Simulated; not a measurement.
One change: `NC(O)=S` becomes `OC=S`.

PBE0-D4/def2-TZVP geometries, multiplicity 1. Each molecule was computed in one conformer, which needn't be the lowest.

```
                                      property  `NC(O)=S`
            LUMO energy (PBE0/def2-TZVPP) / eV      -0.31
size of the dipole moment (PBE/def2-TZVPP) / D       3.27
           HOMO–LUMO gap (PBE/def2-TZVPP) / eV       4.04
          HOMO–LUMO gap (PBE0/def2-TZVPP) / eV       6.21
             LUMO energy (PBE/def2-TZVPP) / eV      -1.25
         HOMO energy (ωB97M-V/def2-TZVPP) / eV      -8.71
```

**Question.** Give the same properties after the change, and the shifts. (An estimate is asked.)

**Answer.** The program gave:
| property | `OC=S` | shift |
| --- | --- | --- |
| LUMO energy (PBE0/def2-TZVPP) / eV | -1.63 | -1.32 |
| size of the dipole moment (PBE/def2-TZVPP) / D | 3.55 | 0.28 |
| HOMO–LUMO gap (PBE/def2-TZVPP) / eV | 2.98 | -1.06 |
| HOMO–LUMO gap (PBE0/def2-TZVPP) / eV | 5.13 | -1.08 |
| LUMO energy (PBE/def2-TZVPP) / eV | -2.56 | -1.31 |
| HOMO energy (ωB97M-V/def2-TZVPP) / eV | -8.95 | -0.24 |

With PBE0 the HOMO falls by 0.25 eV and the LUMO falls by 1.32 eV, so the gap narrows by about 1.07 eV. PBE moves the HOMO by -0.25 eV and ωB97M-V by -0.24 eV. The zero-point energy changes by -47.3 kJ/mol with -6 modes. Dipoles are sizes alone; their direction can turn.

Positive LUMOs are unbound, so they and the gaps depend on the basis.

Wall-clock times of runs on species here (5 to 7 atoms): PBE0-D4/def2-TZVPP single point (2 runs), 1.3 to 2.6 s each; B97M-V/def2-TZVPP single point (2 runs), 3.3 to 7.5 s each; PBE0-D4/def2-TZVP relaxation (2 runs), 12 to 23 s each; PBE0-D4/def2-TZVP vibrational analysis (2 runs), 22 to 78 s each. They ran on 2 threads of Arm Neoverse V1 or Intel Xeon Platinum 8259CL. The hosts were shared, and the program was a development build.
